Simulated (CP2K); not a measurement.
**CH5BO (SMILES CBO) at GFN1-xTB**

Aim: the vertical ionisation energy of CH5BO at GFN1-xTB, from 2 runs. 

The results are computed with CP2K 2026.2.

3 further runs of the same task are left out: 1 that didn't finish, 2 set aside as unsound or not needed. Runs told in other sessions of the task aren't counted.

## 1. The structure to begin with

CH5BO: 8 atoms, total charge 0, spin state singlet. SMILES: `CBO`. Geometry: relaxed at PBE0-D4/def2-TZVP. This is one conformer, not always the lowest.

Bond lengths: C1–B2 1.559 Å, B2–O3 1.357 Å, C1–H4 1.092 Å, C1–H5 1.096 Å, C1–H6 1.096 Å, B2–H7 1.207 Å, O3–H8 0.960 Å. Angles: C1–B2–O3 119.4°, C1–B2–H7 121.8°, O3–B2–H7 118.7°, B2–C1–H4 113.4°, B2–C1–H5 110.2°, B2–C1–H6 110.2°, B2–O3–H8 113.1°, H4–C1–H5 108.7°, H4–C1–H6 108.7°, H5–C1–H6 105.3°.

## 2. A single-point energy at GFN1-xTB

Input file qs.inp:

```
&GLOBAL
  PROJECT qs
  RUN_TYPE ENERGY
  PRINT_LEVEL MEDIUM
&END GLOBAL

&FORCE_EVAL
  METHOD QS
  &DFT
    &QS
      METHOD XTB
      EPS_DEFAULT 1.0E-10
      &XTB
        GFN_TYPE 1
        CHECK_ATOMIC_CHARGES F
      &END XTB
    &END QS
    &POISSON
      PERIODIC NONE
      POISSON_SOLVER ANALYTIC
    &END POISSON
    &SCF
      SCF_GUESS ATOMIC
      EPS_SCF 1.0E-07
      MAX_SCF 100
      ADDED_MOS 2
      &DIAGONALIZATION
        ALGORITHM STANDARD
      &END DIAGONALIZATION
      &MIXING
        METHOD DIRECT_P_MIXING
        ALPHA 0.4
      &END MIXING
      &SMEAR ON
        METHOD FERMI_DIRAC
        ELECTRONIC_TEMPERATURE [K] 300
      &END SMEAR
    &END SCF
    &PRINT
      &MOMENTS
        PERIODIC F
        REFERENCE COM
        MAX_MOMENT 1
      &END MOMENTS
      &MO ON
        ENERGIES T
        OCCUPATION_NUMBERS T
        NDIGITS 6
        &EACH
          QS_SCF 0
        &END EACH
        ADD_LAST NUMERIC
      &END MO
      &HIRSHFELD OFF
      &END HIRSHFELD
    &END PRINT
  &END DFT
  &SUBSYS
    &CELL
      ABC 13.2 13.6 11.9
      PERIODIC NONE
    &END CELL
    &COORD
      UNIT bohr
      C     -1.1689846     1.3422725    -0.6134051
      B      0.9614927    -0.4537232     0.3405286
      O      0.4548571    -2.9447602     0.6719866
      H     -2.9636575     0.3802129    -0.9437292
      H     -0.5829805     2.2773090    -2.3657481
      H     -1.4749312     2.8725727     0.7477646
      H      3.0623012     0.3082143     0.7951968
      H      1.8863246    -3.8898123     1.2617701
    &END COORD
    &TOPOLOGY
      &CENTER_COORDINATES
      &END CENTER_COORDINATES
    &END TOPOLOGY
  &END SUBSYS
&END FORCE_EVAL
```

The run is started by

```
OMP_NUM_THREADS=1 cp2k.psmp -i qs.inp > qs.out 2>&1
```

Output:

```text
CP2K| version string:                                       CP2K version 2026.2
[...]
 GLOBAL| Method name                                                        CP2K
[...]
 GLOBAL| Run type                                                         ENERGY
[...]
                             - Atoms:                                          8
[...]
                             - Spherical basis functions:                     22
[...]
 Number of electrons:                                                         18
[...]
     1 P_Mix/Diag. 0.40E+00    0.0     0.72857632       -10.8760486207 -1.09E+01
[...]
    13 DIIS/Diag.  0.39E-07    0.0     0.00000006       -10.9527427605 -1.42E-14
  *** SCF run converged in    13 steps ***
[...]
  Fermi energy:                                                -0.24747150926725
[...]
 TB_DIPOLE| Moment [Debye]          1.07749851      -0.01794290       0.31159520
 TB_DIPOLE| Derivative [a.u.]       0.00000000       0.00000000       0.00000000
[...]
 ENERGY| Total FORCE_EVAL ( QS ) energy [hartree]            -10.952742760489054
[...]
```

Run time: 0.26 s. Hardware: 1 thread of Arm Neoverse V2, shared host.

## 3. The doublet cation

Input file molecule.inp:

```
&force_eval
  method QS
  &dft
    charge 1
    multiplicity 2
    uks T
    &qs
      method XTB
      eps_default 1.0E-10
      &xtb
        gfn_type 1
        check_atomic_charges F
      &end xtb
    &end qs
    &poisson
      periodic NONE
      poisson_solver ANALYTIC
    &end poisson
    &scf
      scf_guess ATOMIC
      eps_scf 1.0E-07
      max_scf 100
      added_mos 2
      &diagonalization
        algorithm STANDARD
      &end diagonalization
      &mixing
        method DIRECT_P_MIXING
        alpha 0.4
      &end mixing
      &smear ON
        method FERMI_DIRAC
        electronic_temperature [K] 300
        fixed_magnetic_moment 1.0
      &end smear
    &end scf
    &print
      &moments
        periodic F
        reference COM
        max_moment 1
      &end moments
      &mo ON
        energies T
        occupation_numbers T
        ndigits 6
        &each
          qs_scf 0
        &end each
        add_last NUMERIC
      &end mo
      &hirshfeld OFF
      &end hirshfeld
    &end print
  &end dft
  &subsys
    &cell
      abc 13.2 13.6 11.9
      periodic NONE
    &end cell
    &coord
      UNIT bohr
      C     -1.1689846     1.3422725    -0.6134051
      B      0.9614927    -0.4537232     0.3405286
      O      0.4548571    -2.9447602     0.6719866
      H     -2.9636575     0.3802129    -0.9437292
      H     -0.5829805     2.2773090    -2.3657481
      H     -1.4749312     2.8725727     0.7477646
      H      3.0623012     0.3082143     0.7951968
      H      1.8863246    -3.8898123     1.2617701
    &end coord
    &topology
      &center_coordinates
      &end center_coordinates
    &end topology
  &end subsys
&end force_eval

&global
  project_name molecule
  run_type ENERGY
  print_level MEDIUM
&end global
```

The run is started by

```
OMP_NUM_THREADS=1 cp2k.psmp molecule.inp > molecule.out
```

Output:

```text
CP2K| version string:                                       CP2K version 2026.2
[...]
 GLOBAL| Method name                                                        CP2K
[...]
 GLOBAL| Run type                                                         ENERGY
[...]
                             - Atoms:                                          8
[...]
                             - Spherical basis functions:                     22
[...]
 Number of electrons:                                                          9
[...]
     1 P_Mix/Diag. 0.40E+00    0.0     0.68385134       -10.2504791896 -1.03E+01
[...]
    21 DIIS/Diag.  0.40E-07    0.0     0.00000007       -10.3759968328 -3.59E-13
  *** SCF run converged in    21 steps ***
[...]
  Fermi energy:                                                -0.62710618561411
[...]
 TB_DIPOLE| Moment [Debye]          2.28766860       2.01908377       0.26751841
 TB_DIPOLE| Derivative [a.u.]       0.00000000       0.00000000       0.00000000
[...]
 ENERGY| Total FORCE_EVAL ( QS ) energy [hartree]            -10.375996832839546
[...]
```

Wall time 0.3 s (1 thread of Arm Neoverse V2, shared host).

## 4. Results

At GFN1-xTB:

```
                                                quantity         value
                             singlet CH5BO: total energy  -10.95274 Eh
singlet CH5BO: dipole moment (from atomic charges alone)        1.12 D
                              singlet CH5BO: HOMO energy     -11.98 eV
                              singlet CH5BO: LUMO energy      -5.84 eV
                            singlet CH5BO: HOMO–LUMO gap       6.14 eV
                        singlet CH5BO: dispersion energy  -3.83 kJ/mol
                            doublet cation: total energy  -10.37600 Eh
      doublet cation: HOMO energy (highest over α and β)     -19.39 eV
       doublet cation: LUMO energy (lowest over α and β)     -19.39 eV
                       doublet cation: dispersion energy  -3.83 kJ/mol
      vertical ionisation energy (to the doublet cation)     15.694 eV
```

What this shows: The vertical ionisation energy comes to 15.69 eV (362 kcal/mol). No empirical shift is applied, and without it xTB methods put this difference several eV too high. The dipole (singlet CH5BO) comes from point charges on the atoms alone, without atomic dipoles, so it is partial. HOMO and LUMO (doublet cation) coincide because both belong to a partly filled level; that is no closing of a gap.
